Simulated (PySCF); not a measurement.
Lewis adducts of In(CH3)3. Isolated molecules, 0 K electronic values unless said otherwise. One relaxed conformer stands for each flexible species; it need not be the lowest. Strings in code marks are SMILES.

These are PySCF 2.14.0 with PBE-D3(BJ)/def2-TZVP // B3LYP-D3(BJ)/def2-SVP values and carry that method's errors. All candidates: neutral, multiplicity 1. 

```json
{
 "LUMO": "-0.08 eV",
 "dipole_moment": "2.05 D",
 "HOMO": "-6.97 eV"
}
```

**Question.** Which member has these values?
A) [In(CH3)3(NH3)]
B) [In(CH3)3(NCH)]
C) `CSC`
D) `O`

**Answer.** D, `O`. The others give [In(CH3)3(NH3)]: -0.95 eV, 4.17 D, -5.27 eV; [In(CH3)3(NCH)]: -1.88 eV, 4.86 D, -5.31 eV; `CSC`: -0.05 eV, 1.53 D, -5.03 eV
